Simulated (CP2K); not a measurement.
**PBE/TZV2P-MOLOPT-PBE-GTH (core potential) run of SiH4O (silanol)**

Aim: the vertical singlet–triplet gap of SiH4O (silanol) at PBE/TZV2P-MOLOPT-PBE-GTH (core potential), from 2 runs. 

The results are computed with CP2K 2026.2.

1 further run of the same task is left out (set aside as unsound or not needed).

## 1. The molecule

SiH4O: 6 atoms, total charge 0, spin state singlet. SMILES: `O[SiH3]`. The coordinates come from a PBE0-D4/def2-TZVP relaxation.

Bond lengths: O1–Si2 1.648 Å, O1–H3 0.957 Å, Si2–H4 1.489 Å, Si2–H5 1.481 Å, Si2–H6 1.489 Å. Angles: O1–Si2–H4 111.7°, O1–Si2–H5 105.9°, O1–Si2–H6 111.7°, Si2–O1–H3 117.9°, H4–Si2–H5 109.9°, H4–Si2–H6 107.9°, H5–Si2–H6 109.9°.

## 2. A single-point energy at PBE/TZV2P-MOLOPT-PBE-GTH (core potential)

File calc.inp:

```
&GLOBAL
 PROJECT_NAME calc
 RUN_TYPE ENERGY
 PRINT_LEVEL MEDIUM
&END GLOBAL

&FORCE_EVAL
 METHOD QS
 &DFT
  BASIS_SET_FILE_NAME BASIS_MOLOPT_UZH
  POTENTIAL_FILE_NAME POTENTIAL_UZH
  &QS
   METHOD GPW
   EPS_DEFAULT 1.0E-10
  &END QS
  &MGRID
   CUTOFF 400
   REL_CUTOFF 50
   NGRIDS 4
  &END MGRID
  &POISSON
   PERIODIC NONE
   POISSON_SOLVER MULTIPOLE
  &END POISSON
  &SCF
   SCF_GUESS ATOMIC
   EPS_SCF 1.0E-06
   MAX_SCF 40
   &OT
    MINIMIZER CG
    PRECONDITIONER FULL_SINGLE_INVERSE
   &END OT
   &OUTER_SCF
    EPS_SCF 1.0E-06
    MAX_SCF 8
   &END OUTER_SCF
  &END SCF
  &XC
   &XC_FUNCTIONAL PBE
   &END XC_FUNCTIONAL
  &END XC
  &PRINT
   &MOMENTS
    PERIODIC F
    REFERENCE COM
    MAX_MOMENT 1
   &END MOMENTS
   &MO_CUBES
    NLUMO 3
    NHOMO -1
    WRITE_CUBE F
   &END MO_CUBES
   &HIRSHFELD OFF
   &END HIRSHFELD
  &END PRINT
 &END DFT
 &SUBSYS
  &CELL
   ABC 9.2 9.8 9.1
   PERIODIC NONE
  &END CELL
  &COORD
   O      0.636700    -1.030300     0.419000
   Si    -0.035700     0.346500    -0.187000
   H      0.069100    -1.629200     0.904700
   H     -1.128300     0.045700    -1.152800
   H      1.060500     1.064900    -0.875600
   H     -0.602300     1.202400     0.891700
  &END COORD
  &TOPOLOGY
   &CENTER_COORDINATES
   &END CENTER_COORDINATES
  &END TOPOLOGY
  &KIND O
   BASIS_SET TZV2P-MOLOPT-PBE-GTH-q6
   POTENTIAL GTH-PBE-q6
  &END KIND
  &KIND Si
   BASIS_SET TZV2P-MOLOPT-PBE-GTH-q4
   POTENTIAL GTH-PBE-q4
  &END KIND
  &KIND H
   BASIS_SET TZV2P-MOLOPT-PBE-GTH-q1
   POTENTIAL GTH-PBE-q1
  &END KIND
 &END SUBSYS
&END FORCE_EVAL
```

Run with:

```console
OMP_NUM_THREADS=1 cp2k.psmp -i calc.inp > calc.out 2>&1
```

The log of the run, shortened:

```text
CP2K| version string:                                       CP2K version 2026.2
[...]
 GLOBAL| Method name                                                        CP2K
[...]
 GLOBAL| Run type                                                         ENERGY
[...]
 DFT| Spin restricted Kohn-Sham (RKS) calculation                            RKS
 DFT| Multiplicity                                                             1
[...]
 DFT| Charge                                                                   0
[...]
 FUNCTIONAL| PBE:
 QS| Method:                                                                 GPW
[...]
 QS| Density cutoff [a.u.]:                                                200.0
[...]
 QS| Relative density cutoff [a.u.]:                                        25.0
[...]
                             - Atoms:                                          6
[...]
                             - Spherical basis functions:                    114
[...]
 Number of electrons:                                                         14
[...]
     1 OT CG       0.80E-01    1.1     0.16041000       -20.6421932000 -2.06E+01
[...]
    32 OT CG       0.12E+00    1.1     0.00000079       -22.3443994324 -5.67E-11
  *** SCF run converged in    32 steps ***
[...]
  Overlap energy of the core charge distribution:               0.00000006686634
  Self energy of the core charge distribution:                -57.42527731952416
  Core Hamiltonian energy:                                     16.14542643817841
  Hartree energy:                                              25.09416095358975
  Exchange-correlation energy:                                 -6.15870957152953
  Total energy:                                               -22.34439943241919
[...]
                     Mulliken Population Analysis
 #  Atom  Element  Kind  Atomic population                           Net charge
       1     O        1          6.388397                             -0.388397
       2     Si       2          3.449479                              0.550521
       3     H        3          0.874599                              0.125401
       4     H        3          1.100948                             -0.100948
       5     H        3          1.085581                             -0.085581
       6     H        3          1.100995                             -0.100995
 # Total charge                             14.000000                 -0.000000
[...]
  Dipole moment [Debye]
    X= -0.1060634E+01 Y= -0.4339908E+00 Z=  0.5211515E+00  Total=      1.2589251
[...]
 HOMO - LUMO gap [eV] :    6.306320
 ENERGY| Total FORCE_EVAL ( QS ) energy [hartree]            -22.344399432419195
[...]
```

It took 62 s on 1 thread of Arm Neoverse V1, shared host; peak memory 0.72 GiB.

## 3. The triplet at the same level

File run.inp:

```
&GLOBAL
    PROJECT_NAME run
    RUN_TYPE ENERGY
    PRINT_LEVEL MEDIUM
&END GLOBAL
&FORCE_EVAL
    METHOD Quickstep
    &DFT
        BASIS_SET_FILE_NAME BASIS_MOLOPT_UZH
        POTENTIAL_FILE_NAME POTENTIAL_UZH
        CHARGE 0
        MULTIPLICITY 3
        UKS T
        &QS
            METHOD GPW
            EPS_DEFAULT 1.0E-10
        &END QS
        &MGRID
            CUTOFF 400
            REL_CUTOFF 50
            NGRIDS 4
        &END MGRID
        &POISSON
            PERIODIC NONE
            POISSON_SOLVER MULTIPOLE
        &END POISSON
        &SCF
            SCF_GUESS ATOMIC
            EPS_SCF 1.0E-05
            MAX_SCF 40
            &OT ON
                MINIMIZER DIIS
                PRECONDITIONER FULL_ALL
            &END OT
            &OUTER_SCF
                EPS_SCF 1.0E-05
                MAX_SCF 2
            &END OUTER_SCF
        &END SCF
        &XC
            &XC_FUNCTIONAL PBE
            &END XC_FUNCTIONAL
        &END XC
        &PRINT
            &MOMENTS
                PERIODIC F
                REFERENCE COM
                MAX_MOMENT 1
            &END MOMENTS
            &MO_CUBES
                NLUMO 2
                NHOMO -1
                WRITE_CUBE F
            &END MO_CUBES
            &HIRSHFELD OFF
            &END HIRSHFELD
        &END PRINT
    &END DFT
    &SUBSYS
        &CELL
            ABC [angstrom] 9.2 9.8 9.1
            PERIODIC NONE
        &END CELL
        &COORD
            O      0.636700    -1.030300     0.419000
            Si    -0.035700     0.346500    -0.187000
            H      0.069100    -1.629200     0.904700
            H     -1.128300     0.045700    -1.152800
            H      1.060500     1.064900    -0.875600
            H     -0.602300     1.202400     0.891700
        &END COORD
        &TOPOLOGY
            &CENTER_COORDINATES
            &END CENTER_COORDINATES
        &END TOPOLOGY
        &KIND O
            BASIS_SET TZV2P-MOLOPT-PBE-GTH-q6
            POTENTIAL GTH-PBE-q6
        &END KIND
        &KIND Si
            BASIS_SET TZV2P-MOLOPT-PBE-GTH-q4
            POTENTIAL GTH-PBE-q4
        &END KIND
        &KIND H
            BASIS_SET TZV2P-MOLOPT-PBE-GTH-q1
            POTENTIAL GTH-PBE-q1
        &END KIND
    &END SUBSYS
&END FORCE_EVAL
```

Run with:

```console
OMP_NUM_THREADS=1 cp2k.psmp -i run.inp > run.out 2>&1
```

The log of the run, shortened:

```text
CP2K| version string:                                       CP2K version 2026.2
[...]
 GLOBAL| Method name                                                        CP2K
[...]
 GLOBAL| Run type                                                         ENERGY
[...]
 DFT| Spin unrestricted (spin-polarized) Kohn-Sham calculation               UKS
 DFT| Multiplicity                                                             3
[...]
 DFT| Charge                                                                   0
[...]
 FUNCTIONAL| PBE:
 QS| Method:                                                                 GPW
[...]
 QS| Density cutoff [a.u.]:                                                200.0
[...]
 QS| Relative density cutoff [a.u.]:                                        25.0
[...]
                             - Atoms:                                          6
[...]
                             - Spherical basis functions:                    114
[...]
 Number of electrons:                                                          8
[...]
     1 OT DIIS     0.15E+00    1.8     0.09114033       -20.6222726042 -2.06E+01
[...]
    35 OT DIIS     0.15E+00    1.9     0.00000967       -22.1168564631 -1.88E-07
  *** SCF run converged in    35 steps ***
[...]
  Overlap energy of the core charge distribution:               0.00000006686634
  Self energy of the core charge distribution:                -57.42527731952416
  Core Hamiltonian energy:                                     16.05860129779860
  Hartree energy:                                              25.28051709430590
  Exchange-correlation energy:                                 -6.03069760255484
  Total energy:                                               -22.11685646310817
[...]
  Dipole moment [Debye]
    X= -0.7576094E+00 Y=  0.4598895E-01 Z=  0.1488998E+00  Total=      0.7734715
[...]
 WARNING : did not converge in ot_eigensolver
 number of iterations          299  exceeded maximum
 current gradient / target gradient   4.0230958454050376E-003  /    1.0000000000000001E-005
[...]
 WARNING : did not converge in ot_eigensolver
 number of iterations          299  exceeded maximum
 current gradient / target gradient   8.0040273902850053E-005  /    1.0000000000000001E-005
[...]
 HOMO - LUMO gap [eV] :    0.370867
 ENERGY| Total FORCE_EVAL ( QS ) energy [hartree]            -22.116856463108167
[...]
```

Run time: 71 s. Hardware: 1 thread of Arm Neoverse V1, shared host; peak memory 0.91 GiB.

## 4. Results

Level: PBE/TZV2P-MOLOPT-PBE-GTH (core potential).

| quantity | value |
| --- | --- |
| singlet: total energy | -22.34440 Eh |
| singlet: dipole moment | 1.26 D |
| singlet: HOMO energy | -7.25 eV |
| singlet: LUMO energy | -0.94 eV |
| singlet: HOMO–LUMO gap | 6.31 eV |
| triplet: total energy | -22.11686 Eh |
| triplet: dipole moment | 0.77 D |
| triplet: HOMO energy (highest over α and β) | -2.06 eV |
| triplet: ⟨S²⟩ | 2.004 |
| vertical energy of the triplet above the singlet | 6.192 eV |

**Reading.** At this shape the triplet lies 6.19 eV (597 kJ/mol) above the singlet.
